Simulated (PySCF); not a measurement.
Compound: C6H2.
Structure used (PBE0/6-31G*), in Å, numbered top down from 1:
```
atom  x, y, z in Å
C1     2.9622    0.8801    0.6580
C2     1.8208    0.5499    0.4095
C3     0.5428    0.1797    0.1317
C4    -0.6059   -0.1521   -0.1201
C5    -1.8840   -0.5223   -0.3976
C6    -3.0255   -0.8523   -0.6459
H7     3.9658    1.1712    0.8746
H8    -4.0293   -1.1433   -0.8621
```

Computed with PBE0/6-31G* geometry optimisation, gas phase in PySCF.

Take the most abundant isotopes and a rigid rotor. 

(1) What are the moment of inertia and the rotational constant?

(2) List the first levels of a rigid rotor in a Σ state.

(3) Has it a pure rotational spectrum?

## Answers

(1) I = 381.877 u·Å², B = 505379 MHz·u·Å²/I = 1323 MHz (0.0441 cm⁻¹, or 0.064 K as hB/k).

(2) E(J) = BJ(J+1): J = 1: 0.088, J = 2: 0.265, J = 3: 0.530, J = 4: 0.883, J = 5: 1.324, J = 6: 1.854 cm⁻¹.

(3) Not by electric dipole: D∞h allows no dipole (computed 0.00 D). Rotational Raman lines (ΔJ = 2) lie at B(4J + 6), spaced by 4B = 0.177 cm⁻¹, with nuclear-spin weights that differ between even and odd J.

PBE0/6-31G* frequencies: not computed here. These are rigid-rotor constants of the computed structure; measured ground-state constants (B0) also hold zero-point vibration.

On one thread of an Intel Xeon Platinum 8488C, no GPU, shared host with 192 logical CPUs at a one-minute load of 12, this took 5.3 s and 0.41 GiB of memory at its peak. These figures are those of the optimisation.
